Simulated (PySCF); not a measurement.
Molfile (atoms numbered from 1):
```
C5HN
     RDKit          3D

  7  6  0  0  0  0  0  0  0  0999 V2000
   -2.5337    0.3748    0.1479 C   0  0  0  0  0  0  0  0  0  0  0  0
   -1.3308    0.1904    0.1344 C   0  0  0  0  0  0  0  0  0  0  0  0
    0.0172   -0.0177    0.1197 C   0  0  0  0  0  0  0  0  0  0  0  0
    1.2257   -0.2015    0.1065 C   0  0  0  0  0  0  0  0  0  0  0  0
    2.5796   -0.4063    0.0895 C   0  0  0  0  0  0  0  0  0  0  0  0
    3.7302   -0.5824    0.0737 N   0  0  0  0  0  0  0  0  0  0  0  0
   -3.5964    0.5406    0.1594 H   0  0  0  0  0  0  0  0  0  0  0  0
  1  2  3  0
  2  3  1  0
  3  4  3  0
  4  5  1  0
  5  6  3  0
  1  7  1  0
M  END
```

[PySCF 2.14: structure optimised with PBE0-D3(BJ)/def2-SVP; B97-2/pcSseg-2 with gauge-including orbitals; non-relativistic Hamiltonian; single conformer; gas phase]

δ = σ(ref) − σ, references computed at the same level: $^{13}$C (σ = 183.46 ppm), $^{1}$H (σ = 31.36 ppm) against TMS; $^{15}$N (σ = 259.60 ppm) vs NH3.

| atoms | nucleus | count | δ (ppm) |
| --- | --- | --- | --- |
| C4 | $^{13}$C | 1 | 51.7 |
| C5 | $^{13}$C | 1 | ? |
| C1 | $^{13}$C | 1 | 72.1 |
| C3 | $^{13}$C | 1 | ? |
| H7 | $^{1}$H | 1 | 1.61 |
| N6 | $^{15}$N | 1 | 298.4 |
| C2 | $^{13}$C | 1 | 70.7 |

Problem. Complete the table.

Solution. 
- C5: 111.3 ppm, nitrile carbon; typical of a nitrile
- C3: 68.2 ppm, alkyne carbon; sp carbons lie upfield of alkene carbons because the cylindrical π system leaves one tensor component strongly shielded

Shifts are as computed. Against solution values, carbons near 30 ppm lie about +4 ppm off and those near 130 ppm about +7 ppm. Of 1211 compounds with measured shifts, 218 miss one by over three times the rms of a fit or turn the order of signals round; such compounds aren't used in these exercises. Experimental scales use liquid or dissolved standards, which lie at an offset from isolated NH3 (liquid NH3: subtract about 20 ppm). Unscaled 15N shifts of sp2 nitrogen come out 20 to 40 ppm too high even then.

Time and hardware: the B97-2/pcSseg-2 NMR shielding run behind this (7 atoms in its input) took 15 s of wall time on one thread of Intel Xeon Platinum 8375C, with a peak memory of 0.84 GiB. The host was shared with other jobs, which can slow a run.
